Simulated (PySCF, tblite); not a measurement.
# C₃H₃N: diradical character, part 2 of 4

tblite 0.8.0 and PySCF 2.14.0. Atoms count from 0. The steps go on from the part before.

## 8. Diradical character: HF/def2-SVP, geometry of multiplicity 3

The job: settings as JSON, then the geometry in Å.

```
{"job": {"kind": "bs", "xc": "HF", "basis": "def2-SVP", "rks": true, "grid": 1}, "charge": 0, "high_spin_multiplicity": 3}
C      1.084538    -1.186968     0.017174
C      1.445565     0.175237    -0.318985
C      0.074086    -0.339783    -0.037027
N     -1.186441     0.074061     0.106092
H      1.959319     0.947163     0.283916
H     -1.452560     0.960646    -0.302261
H     -1.917742    -0.620546     0.196937
```

With the program's defaults for keys left out, this is: HF/def2-SVP high-spin, broken-symmetry and restricted single points, gas phase.

The program printed:

```text
high-spin state, multiplicity 3
final grid: 60736 points
cycle   1  E = -169.3620147489  dE =  1.066e+00  |g| = 3.059e-01  |ddm| = 2.244e+00
cycle   2  E = -169.4299975792  dE = -6.798e-02  |g| = 1.711e-01  |ddm| = 5.833e-01
cycle   3  E = -169.4471098400  dE = -1.711e-02  |g| = 6.500e-02  |ddm| = 3.283e-01
cycle   4  E = -169.4542757887  dE = -7.166e-03  |g| = 3.410e-02  |ddm| = 1.846e-01
cycle   5  E = -169.4574255304  dE = -3.150e-03  |g| = 2.339e-02  |ddm| = 1.259e-01
cycle   6  E = -169.4597566850  dE = -2.331e-03  |g| = 1.545e-02  |ddm| = 1.168e-01
cycle   7  E = -169.4609863474  dE = -1.230e-03  |g| = 1.142e-02  |ddm| = 9.122e-02
cycle   8  E = -169.4617022758  dE = -7.159e-04  |g| = 8.473e-03  |ddm| = 7.089e-02
cycle   9  E = -169.4623065055  dE = -6.042e-04  |g| = 4.433e-03  |ddm| = 8.890e-02
cycle  10  E = -169.4624522586  dE = -1.458e-04  |g| = 1.318e-03  |ddm| = 5.129e-02
cycle  11  E = -169.4624589582  dE = -6.700e-06  |g| = 5.117e-04  |ddm| = 8.407e-03
cycle  12  E = -169.4624597837  dE = -8.255e-07  |g| = 2.396e-04  |ddm| = 3.270e-03
cycle  13  E = -169.4624599128  dE = -1.291e-07  |g| = 1.161e-04  |ddm| = 8.777e-04
cycle  14  E = -169.4624599423  dE = -2.948e-08  |g| = 4.568e-05  |ddm| = 4.939e-04
cycle  15  E = -169.4624599484  dE = -6.097e-09  |g| = 2.417e-05  |ddm| = 1.948e-04
converged SCF energy = -169.4624599484

broken-symmetry state, M_S = 0, start: spins of the second site flipped
final grid: 28080 points
cycle   1  E = -169.4421141378  dE = -1.217e-02  |g| = 3.844e-02  |ddm| = 3.746e-01
cycle   2  E = -169.4444294596  dE = -2.315e-03  |g| = 1.874e-02  |ddm| = 1.421e-01
cycle   3  E = -169.4454440431  dE = -1.015e-03  |g| = 1.262e-02  |ddm| = 8.864e-02
cycle   4  E = -169.4457511215  dE = -3.071e-04  |g| = 8.846e-03  |ddm| = 3.154e-02
cycle   5  E = -169.4461912115  dE = -4.401e-04  |g| = 6.910e-03  |ddm| = 5.573e-02
cycle   6  E = -169.4464571791  dE = -2.660e-04  |g| = 5.900e-03  |ddm| = 3.972e-02
cycle   7  E = -169.4468287259  dE = -3.715e-04  |g| = 4.861e-03  |ddm| = 6.647e-02
cycle   8  E = -169.4471288012  dE = -3.001e-04  |g| = 4.221e-03  |ddm| = 6.801e-02
cycle   9  E = -169.4473099557  dE = -1.812e-04  |g| = 4.023e-03  |ddm| = 4.814e-02
cycle  10  E = -169.4473912722  dE = -8.132e-05  |g| = 4.121e-03  |ddm| = 2.376e-02
cycle  11  E = -169.4472472838  dE =  1.440e-04  |g| = 3.785e-03  |ddm| = 4.864e-02
cycle  12  E = -169.4470032686  dE =  2.440e-04  |g| = 3.059e-03  |ddm| = 1.037e-01
cycle  13  E = -169.4467711942  dE =  2.321e-04  |g| = 3.162e-03  |ddm| = 1.383e-01
cycle  14  E = -169.4467125644  dE =  5.863e-05  |g| = 2.702e-03  |ddm| = 5.429e-02
cycle  15  E = -169.4466783069  dE =  3.426e-05  |g| = 1.204e-03  |ddm| = 6.243e-02
cycle  16  E = -169.4466706359  dE =  7.671e-06  |g| = 6.017e-04  |ddm| = 3.712e-02
cycle  17  E = -169.4466711421  dE = -5.062e-07  |g| = 2.159e-04  |ddm| = 1.357e-02
cycle  18  E = -169.4466711623  dE = -2.024e-08  |g| = 2.752e-04  |ddm| = 8.066e-03
cycle  19  E = -169.4466711841  dE = -2.175e-08  |g| = 1.860e-04  |ddm| = 3.404e-03
cycle  20  E = -169.4466712535  dE = -6.947e-08  |g| = 9.325e-05  |ddm| = 2.497e-03
cycle  21  E = -169.4466712680  dE = -1.450e-08  |g| = 2.781e-05  |ddm| = 1.299e-03
cycle  22  E = -169.4466712707  dE = -2.701e-09  |g| = 1.407e-05  |ddm| = 4.371e-04
converged SCF energy = -169.4466712707

<S^2> high spin = 2.1026, broken symmetry = 1.0355
E(HS) - E(BS) = -3465.21 cm-1
J_noodleman = 3465.21 cm-1
J_unprojected = 1732.61 cm-1
J_yamaguchi = 3247.46 cm-1

restricted closed-shell singlet
final grid: 28080 points
cycle   1  E = -169.4307535535  dE = -6.071e-02  |g| = 4.232e-01  |ddm| = 2.526e+00
cycle   2  E = -169.4520784849  dE = -2.132e-02  |g| = 2.908e-01  |ddm| = 1.342e+00
cycle   3  E = -169.4753014620  dE = -2.322e-02  |g| = 2.822e-02  |ddm| = 5.022e-01
cycle   4  E = -169.4757060254  dE = -4.046e-04  |g| = 1.409e-02  |ddm| = 5.818e-02
cycle   5  E = -169.4758906978  dE = -1.847e-04  |g| = 6.473e-03  |ddm| = 4.811e-02
cycle   6  E = -169.4759567217  dE = -6.602e-05  |g| = 2.145e-03  |ddm| = 3.368e-02
cycle   7  E = -169.4759638402  dE = -7.118e-06  |g| = 1.068e-03  |ddm| = 9.311e-03
cycle   8  E = -169.4759660276  dE = -2.187e-06  |g| = 5.805e-04  |ddm| = 4.937e-03
cycle   9  E = -169.4759670051  dE = -9.775e-07  |g| = 3.160e-04  |ddm| = 3.875e-03
cycle  10  E = -169.4759673283  dE = -3.232e-07  |g| = 1.483e-04  |ddm| = 2.568e-03
cycle  11  E = -169.4759673938  dE = -6.551e-08  |g| = 5.734e-05  |ddm| = 1.309e-03
cycle  12  E = -169.4759674009  dE = -7.085e-09  |g| = 1.602e-05  |ddm| = 4.626e-04
converged SCF energy = -169.4759674009
```

It took 0.8 s on 1 thread of Arm Neoverse V2, shared host; peak memory 0.3 GiB.

J and the spin gap of this run are not to be taken as properties: a closed-shell solution lies below the broken-symmetry one.

Key values:

| quantity | value |
| --- | --- |
| closed shell less high spin | -8.5 kcal/mol |

## 9. Diradical character: TPSSh/def2-SVP, geometry of multiplicity 3

Settings changed since step 8:

```diff
@@ -1,2 +1,2 @@
-{"job": {"kind": "bs", "xc": "HF", "basis": "def2-SVP", "rks": true, "grid": 1}, "charge": 0, "high_spin_multiplicity": 3}
+{"job": {"kind": "bs", "xc": "TPSSh", "basis": "def2-SVP", "rks": true, "grid": 2}, "charge": 0, "high_spin_multiplicity": 3}
 C      1.084538    -1.186968     0.017174
```

Level: TPSSh/def2-SVP high-spin, broken-symmetry and restricted single points, gas phase.

The program printed:

```text
high-spin state, multiplicity 3
final grid: 60736 points
cycle   1  E = -170.5300347760  dE = -1.972e-02  |g| = 6.056e-02  |ddm| = 4.353e-01
cycle   2  E = -170.5307667125  dE = -7.319e-04  |g| = 7.168e-02  |ddm| = 1.871e-01
cycle   3  E = -170.5335391539  dE = -2.772e-03  |g| = 1.659e-02  |ddm| = 8.013e-02
cycle   4  E = -170.5337682740  dE = -2.291e-04  |g| = 1.227e-02  |ddm| = 3.621e-02
cycle   5  E = -170.5339501832  dE = -1.819e-04  |g| = 8.521e-03  |ddm| = 4.124e-02
cycle   6  E = -170.5340170070  dE = -6.682e-05  |g| = 2.097e-03  |ddm| = 1.847e-02
cycle   7  E = -170.5340261351  dE = -9.128e-06  |g| = 9.175e-04  |ddm| = 1.099e-02
cycle   8  E = -170.5340268602  dE = -7.251e-07  |g| = 6.506e-04  |ddm| = 3.078e-03
cycle   9  E = -170.5340271425  dE = -2.822e-07  |g| = 1.371e-04  |ddm| = 1.077e-03
cycle  10  E = -170.5340271642  dE = -2.172e-08  |g| = 3.162e-05  |ddm| = 4.156e-04
cycle  11  E = -170.5340271657  dE = -1.552e-09  |g| = 1.271e-05  |ddm| = 1.109e-04
converged SCF energy = -170.5340271657

broken-symmetry state, M_S = 0, start: spins of the second site flipped
final grid: 60736 points
cycle   1  E = -170.5351299718  dE = -1.333e-02  |g| = 1.995e-01  |ddm| = 1.660e+00
cycle   2  E = -170.4274638436  dE =  1.077e-01  |g| = 4.692e-01  |ddm| = 1.651e+00
cycle   3  E = -170.5634261237  dE = -1.360e-01  |g| = 4.620e-02  |ddm| = 1.120e+00
cycle   4  E = -170.5647602273  dE = -1.334e-03  |g| = 3.242e-02  |ddm| = 1.646e-01
cycle   5  E = -170.5654585694  dE = -6.983e-04  |g| = 1.639e-02  |ddm| = 1.189e-01
cycle   6  E = -170.5657546619  dE = -2.961e-04  |g| = 6.592e-03  |ddm| = 6.074e-02
cycle   7  E = -170.5658813914  dE = -1.267e-04  |g| = 3.503e-03  |ddm| = 4.824e-02
cycle   8  E = -170.5659612066  dE = -7.982e-05  |g| = 3.109e-03  |ddm| = 3.815e-02
cycle   9  E = -170.5660103464  dE = -4.914e-05  |g| = 1.818e-03  |ddm| = 3.051e-02
cycle  10  E = -170.5660478990  dE = -3.755e-05  |g| = 1.241e-03  |ddm| = 3.514e-02
cycle  11  E = -170.5660743426  dE = -2.644e-05  |g| = 9.820e-04  |ddm| = 3.341e-02
cycle  12  E = -170.5660962497  dE = -2.191e-05  |g| = 8.267e-04  |ddm| = 3.652e-02
cycle  13  E = -170.5661142862  dE = -1.804e-05  |g| = 8.563e-04  |ddm| = 5.628e-02
cycle  14  E = -170.5661169068  dE = -2.621e-06  |g| = 3.188e-04  |ddm| = 1.473e-02
cycle  15  E = -170.5661178279  dE = -9.211e-07  |g| = 2.911e-04  |ddm| = 1.211e-02
cycle  16  E = -170.5661179446  dE = -1.166e-07  |g| = 1.491e-04  |ddm| = 2.383e-03
cycle  17  E = -170.5661180445  dE = -9.998e-08  |g| = 5.655e-05  |ddm| = 3.975e-03
cycle  18  E = -170.5661180558  dE = -1.122e-08  |g| = 3.564e-05  |ddm| = 1.005e-03
cycle  19  E = -170.5661180597  dE = -3.931e-09  |g| = 1.513e-05  |ddm| = 5.290e-04
converged SCF energy = -170.5661180597

<S^2> high spin = 2.0119, broken symmetry = 0.0000
E(HS) - E(BS) = 7043.14 cm-1
J_noodleman = -7043.14 cm-1
J_unprojected = -3521.57 cm-1
J_yamaguchi = -3500.77 cm-1

restricted closed-shell singlet
final grid: 60736 points
cycle   1  E = -169.5944446249  dE =  8.976e-01  |g| = 1.503e+00  |ddm| = 3.139e+00
cycle   2  E = -167.5320664922  dE =  2.062e+00  |g| = 3.069e+00  |ddm| = 6.424e+00
cycle   3  E = -170.3126583348  dE = -2.781e+00  |g| = 8.699e-01  |ddm| = 5.289e+00
cycle   4  E = -170.5011889413  dE = -1.885e-01  |g| = 4.842e-01  |ddm| = 1.415e+00
cycle   5  E = -170.5533291261  dE = -5.214e-02  |g| = 2.113e-01  |ddm| = 9.825e-01
cycle   6  E = -170.5651172683  dE = -1.179e-02  |g| = 6.026e-02  |ddm| = 3.739e-01
cycle   7  E = -170.5660290523  dE = -9.118e-04  |g| = 1.901e-02  |ddm| = 8.424e-02
cycle   8  E = -170.5661091184  dE = -8.007e-05  |g| = 6.005e-03  |ddm| = 3.043e-02
cycle   9  E = -170.5661177123  dE = -8.594e-06  |g| = 1.062e-03  |ddm| = 1.036e-02
cycle  10  E = -170.5661180546  dE = -3.423e-07  |g| = 1.477e-04  |ddm| = 2.828e-03
cycle  11  E = -170.5661180621  dE = -7.478e-09  |g| = 2.861e-05  |ddm| = 4.277e-04
converged SCF energy = -170.5661180621
```

Run time: 14 s. Hardware: 1 thread of Arm Neoverse V2, shared host; peak memory 0.35 GiB.

The broken-symmetry state collapsed to a closed shell, so its J has no meaning.

Key values:

| quantity | value |
| --- | --- |
| closed shell less high spin | -20.1 kcal/mol |

## 10. Diradical character: PBE/def2-SVP, geometry of multiplicity 3

Settings changed since step 9:

```diff
@@ -1,2 +1,2 @@
-{"job": {"kind": "bs", "xc": "TPSSh", "basis": "def2-SVP", "rks": true, "grid": 2}, "charge": 0, "high_spin_multiplicity": 3}
+{"job": {"kind": "bs", "xc": "PBE", "basis": "def2-SVP", "rks": true, "grid": 1}, "charge": 0, "high_spin_multiplicity": 3}
 C      1.084538    -1.186968     0.017174
```

Level: PBE/def2-SVP high-spin, broken-symmetry and restricted single points, gas phase.

The program printed:

```text
high-spin state, multiplicity 3
final grid: 28080 points
cycle   1  E = -170.3029677476  dE = -2.969e-02  |g| = 8.630e-02  |ddm| = 6.020e-01
cycle   2  E = -170.2985271752  dE =  4.441e-03  |g| = 1.362e-01  |ddm| = 2.976e-01
cycle   3  E = -170.3081786209  dE = -9.651e-03  |g| = 2.719e-02  |ddm| = 1.540e-01
cycle   4  E = -170.3084813791  dE = -3.028e-04  |g| = 1.753e-02  |ddm| = 5.803e-02
cycle   5  E = -170.3086442394  dE = -1.629e-04  |g| = 1.078e-02  |ddm| = 3.843e-02
cycle   6  E = -170.3087143514  dE = -7.011e-05  |g| = 3.239e-03  |ddm| = 1.635e-02
cycle   7  E = -170.3087210739  dE = -6.722e-06  |g| = 2.016e-03  |ddm| = 9.252e-03
cycle   8  E = -170.3087233692  dE = -2.295e-06  |g| = 3.859e-04  |ddm| = 2.544e-03
cycle   9  E = -170.3087234905  dE = -1.213e-07  |g| = 6.870e-05  |ddm| = 9.995e-04
cycle  10  E = -170.3087234939  dE = -3.384e-09  |g| = 2.575e-05  |ddm| = 2.123e-04
converged SCF energy = -170.3087234939

broken-symmetry state, M_S = 0, start: spins of the second site flipped
final grid: 28080 points
cycle   1  E = -170.3060812493  dE = -7.143e-03  |g| = 2.347e-01  |ddm| = 1.700e+00
cycle   2  E = -169.4706218215  dE =  8.355e-01  |g| = 9.821e-01  |ddm| = 2.387e+00
cycle   3  E = -170.3306802876  dE = -8.601e-01  |g| = 1.525e-01  |ddm| = 2.684e+00
cycle   4  E = -170.3309917471  dE = -3.115e-04  |g| = 1.542e-01  |ddm| = 4.703e-01
cycle   5  E = -170.3440689211  dE = -1.308e-02  |g| = 2.099e-02  |ddm| = 2.178e-01
cycle   6  E = -170.3442943700  dE = -2.254e-04  |g| = 7.427e-03  |ddm| = 4.170e-02
cycle   7  E = -170.3443357130  dE = -4.134e-05  |g| = 3.007e-03  |ddm| = 1.469e-02
cycle   8  E = -170.3443459600  dE = -1.025e-05  |g| = 1.370e-03  |ddm| = 9.713e-03
cycle   9  E = -170.3443498241  dE = -3.864e-06  |g| = 7.267e-04  |ddm| = 7.380e-03
cycle  10  E = -170.3443506388  dE = -8.146e-07  |g| = 3.204e-04  |ddm| = 4.027e-03
cycle  11  E = -170.3443507440  dE = -1.052e-07  |g| = 1.042e-04  |ddm| = 1.850e-03
cycle  12  E = -170.3443507605  dE = -1.658e-08  |g| = 4.022e-05  |ddm| = 6.196e-04
cycle  13  E = -170.3443507660  dE = -5.438e-09  |g| = 4.631e-05  |ddm| = 3.733e-04
converged SCF energy = -170.3443507660

<S^2> high spin = 2.0068, broken symmetry = 0.0000
E(HS) - E(BS) = 7819.28 cm-1
J_noodleman = -7819.28 cm-1
J_unprojected = -3909.64 cm-1
J_yamaguchi = -3896.43 cm-1

restricted closed-shell singlet
final grid: 28080 points
cycle   1  E = -169.2668423801  dE =  1.009e+00  |g| = 1.576e+00  |ddm| = 3.173e+00
cycle   2  E = -166.5371746362  dE =  2.730e+00  |g| = 3.379e+00  |ddm| = 7.740e+00
cycle   3  E = -169.9836998366  dE = -3.447e+00  |g| = 1.042e+00  |ddm| = 6.655e+00
cycle   4  E = -170.2277179769  dE = -2.440e-01  |g| = 6.546e-01  |ddm| = 1.656e+00
cycle   5  E = -170.3151759697  dE = -8.746e-02  |g| = 3.198e-01  |ddm| = 1.264e+00
cycle   6  E = -170.3396328344  dE = -2.446e-02  |g| = 1.325e-01  |ddm| = 6.080e-01
cycle   7  E = -170.3438325797  dE = -4.200e-03  |g| = 4.435e-02  |ddm| = 1.800e-01
cycle   8  E = -170.3443138655  dE = -4.813e-04  |g| = 1.162e-02  |ddm| = 8.601e-02
cycle   9  E = -170.3443490080  dE = -3.514e-05  |g| = 2.225e-03  |ddm| = 3.395e-02
cycle  10  E = -170.3443506509  dE = -1.643e-06  |g| = 5.250e-04  |ddm| = 9.785e-03
cycle  11  E = -170.3443507646  dE = -1.138e-07  |g| = 2.325e-04  |ddm| = 2.783e-03
cycle  12  E = -170.3443507865  dE = -2.186e-08  |g| = 3.035e-05  |ddm| = 7.850e-04
cycle  13  E = -170.3443507868  dE = -2.784e-10  |g| = 6.135e-06  |ddm| = 5.647e-05
converged SCF energy = -170.3443507868
```

It took 5.2 s on 1 thread of Arm Neoverse V2, shared host; peak memory 0.35 GiB.

The broken-symmetry state collapsed to a closed shell, so its J has no meaning.

From this job:

| quantity | value |
| --- | --- |
| closed shell less high spin | -22.4 kcal/mol |

## 11. Diradical character: r2SCAN/def2-SVP in methanol, other SCF options, geometry of multiplicity 3

Settings changed since step 10:

```diff
@@ -1,2 +1,2 @@
-{"job": {"kind": "bs", "xc": "PBE", "basis": "def2-SVP", "rks": true, "grid": 1}, "charge": 0, "high_spin_multiplicity": 3}
+{"job": {"kind": "bs", "xc": "r2SCAN", "basis": "def2-SVP", "rks": true, "grid": 2, "solvent": "methanol", "scf": {"conv": 1e-06, "max_cycle": 87}}, "charge": 0, "high_spin_multiplicity": 3}
 C      1.084538    -1.186968     0.017174
```

With the program's defaults for keys left out, this is: r2SCAN/def2-SVP high-spin, broken-symmetry and restricted single points, IEF-PCM methanol.

The program printed:

```text
high-spin state, multiplicity 3
final grid: 60736 points
cycle   1  E = -170.4026758129  dE =  5.861e-01  |g| = 2.169e-01  |ddm| = 2.208e+00
cycle   2  E = -170.3972316953  dE =  5.444e-03  |g| = 2.551e-01  |ddm| = 5.874e-01
cycle   3  E = -170.4299955637  dE = -3.276e-02  |g| = 6.335e-02  |ddm| = 3.587e-01
cycle   4  E = -170.4317820199  dE = -1.786e-03  |g| = 3.568e-02  |ddm| = 9.267e-02
cycle   5  E = -170.4324276803  dE = -6.457e-04  |g| = 1.580e-02  |ddm| = 7.208e-02
cycle   6  E = -170.4325950778  dE = -1.674e-04  |g| = 5.254e-03  |ddm| = 2.431e-02
cycle   7  E = -170.4326277866  dE = -3.271e-05  |g| = 1.861e-03  |ddm| = 1.572e-02
cycle   8  E = -170.4326321725  dE = -4.386e-06  |g| = 1.614e-03  |ddm| = 5.732e-03
cycle   9  E = -170.4326344116  dE = -2.239e-06  |g| = 3.764e-04  |ddm| = 3.233e-03
cycle  10  E = -170.4326347918  dE = -3.802e-07  |g| = 1.176e-04  |ddm| = 2.135e-03
converged SCF energy = -170.4326347918

broken-symmetry state, M_S = 0, start: spins of the second site flipped
final grid: 60736 points
cycle   1  E = -170.4464748219  dE = -2.784e-02  |g| = 1.744e-01  |ddm| = 1.905e+00
cycle   2  E = -170.3932003115  dE =  5.327e-02  |g| = 3.589e-01  |ddm| = 1.139e+00
cycle   3  E = -170.4672434515  dE = -7.404e-02  |g| = 5.334e-02  |ddm| = 6.351e-01
cycle   4  E = -170.4680801095  dE = -8.367e-04  |g| = 4.260e-02  |ddm| = 1.722e-01
cycle   5  E = -170.4691221666  dE = -1.042e-03  |g| = 8.573e-03  |ddm| = 7.315e-02
cycle   6  E = -170.4692150052  dE = -9.284e-05  |g| = 6.331e-03  |ddm| = 2.418e-02
cycle   7  E = -170.4692737215  dE = -5.872e-05  |g| = 3.067e-03  |ddm| = 1.317e-02
cycle   8  E = -170.4693310694  dE = -5.735e-05  |g| = 1.484e-03  |ddm| = 2.652e-02
cycle   9  E = -170.4693450375  dE = -1.397e-05  |g| = 6.358e-04  |ddm| = 1.806e-02
cycle  10  E = -170.4693468652  dE = -1.828e-06  |g| = 3.323e-04  |ddm| = 6.730e-03
cycle  11  E = -170.4693474068  dE = -5.416e-07  |g| = 2.504e-04  |ddm| = 3.137e-03
converged SCF energy = -170.4693474068

<S^2> high spin = 2.0155, broken symmetry = 0.0002
E(HS) - E(BS) = 8057.49 cm-1
J_noodleman = -8057.49 cm-1
J_unprojected = -4028.74 cm-1
J_yamaguchi = -3998.05 cm-1

restricted closed-shell singlet
final grid: 60736 points
cycle   1  E = -170.2377889967  dE =  1.802e-01  |g| = 8.764e-01  |ddm| = 2.836e+00
cycle   2  E = -169.6494486136  dE =  5.883e-01  |g| = 1.584e+00  |ddm| = 3.660e+00
cycle   3  E = -170.4650971342  dE = -8.156e-01  |g| = 1.058e-01  |ddm| = 2.109e+00
cycle   4  E = -170.4664191509  dE = -1.322e-03  |g| = 1.023e-01  |ddm| = 2.644e-01
cycle   5  E = -170.4692053912  dE = -2.786e-03  |g| = 2.382e-02  |ddm| = 1.464e-01
cycle   6  E = -170.4693367606  dE = -1.314e-04  |g| = 6.613e-03  |ddm| = 2.387e-02
cycle   7  E = -170.4693472451  dE = -1.048e-05  |g| = 2.236e-03  |ddm| = 1.205e-02
cycle   8  E = -170.4693484179  dE = -1.173e-06  |g| = 7.023e-04  |ddm| = 2.500e-03
cycle   9  E = -170.4693485440  dE = -1.261e-07  |g| = 1.298e-04  |ddm| = 1.050e-03
converged SCF energy = -170.4693485440
```

Run time: 10 s. Hardware: 1 thread of Arm Neoverse V2, shared host; peak memory 0.42 GiB.

The broken-symmetry state collapsed to a closed shell, so its J has no meaning.

In short:

| quantity | value |
| --- | --- |
| closed shell less high spin | -23.0 kcal/mol |

## 12. Diradical character: CASSCF and SC-NEVPT2/def2-SVP (4,4) in water, geometry of multiplicity 3

The job: settings as JSON, then the geometry in Å.

```
{"job": {"kind": "cas", "basis": "def2-SVP", "active": "natural", "max": 8, "solvent": "water"}, "charge": 0, "high_spin_multiplicity": 3}
C      1.084538    -1.186968     0.017174
C      1.445565     0.175237    -0.318985
C      0.074086    -0.339783    -0.037027
N     -1.186441     0.074061     0.106092
H      1.959319     0.947163     0.283916
H     -1.452560     0.960646    -0.302261
H     -1.917742    -0.620546     0.196937
```

Level: CASSCF and SC-NEVPT2/def2-SVP spin states, IEF-PCM water.

The program printed:

```text
start orbitals: natural orbitals of the high-spin HF determinant (converged)
active space: 4 electrons in 4 orbitals, 12 closed; orbitals optimised for multiplicities 3 1
macro   0  E = -169.4914756014  dE =  0.000e+00  |g| = 2.215e-01
macro   1  E = -169.4978876514  dE = -6.412e-03  |g| = 5.085e-02
macro   2  E = -169.4984783972  dE = -5.907e-04  |g| = 1.830e-02
macro   3  E = -169.4985632110  dE = -8.481e-05  |g| = 8.663e-03
macro   4  E = -169.4986026891  dE = -3.948e-05  |g| = 5.828e-03
macro   5  E = -169.4986144846  dE = -1.180e-05  |g| = 3.456e-03
macro   6  E = -169.4986180754  dE = -3.591e-06  |g| = 1.478e-03
macro   7  E = -169.4986190537  dE = -9.783e-07  |g| = 9.114e-04
macro   8  E = -169.4986194701  dE = -4.165e-07  |g| = 6.230e-04
macro   9  E = -169.4986196503  dE = -1.802e-07  |g| = 3.609e-04
macro  10  E = -169.4986197224  dE = -7.211e-08  |g| = 2.185e-04
CASSCF converged, mean energy = -169.4986197224
2S+1 = 3  root 0  E(CAS) = -169.47771480  E(NEVPT2) = -169.98353248  occupations 1.944 1.000 0.998 0.059
2S+1 = 3  root 1  E(CAS) = -169.37564335  E(NEVPT2) = -169.87431904  occupations 1.968 1.010 1.000 0.022
2S+1 = 1  root 0  E(CAS) = -169.51952465  E(NEVPT2) = -170.02750912  occupations 1.971 1.900 0.107 0.021
2S+1 = 1  root 1  E(CAS) = -169.44643929  E(NEVPT2) = -169.96128947  occupations 1.958 1.007 0.990 0.046
2S+1 = 1  root 2  E(CAS) = -169.23467606  E(NEVPT2) = -169.79627570  occupations 1.717 1.022 0.955 0.306
D(spin-spin) = 0.2766 cm-1, E/D = 0.145
D(spin-orbit) = -0.0117 cm-1, D(total) = 0.2662 cm-1, E/D = 0.150
```

Run time: 1.3 s. Hardware: 1 thread of Arm Neoverse V2, shared host; peak memory 0.42 GiB.

The solvent's field is frozen at that of the high-spin determinant; only differences between these total energies have meaning.

From this job:

| quantity | value |
| --- | --- |
| low less high spin (NEVPT2) | -27.6 kcal/mol |
| diradical index y0 | 0.11 |
| zero-field D | 0.266 cm⁻¹ |

[end of part 2 of 4]
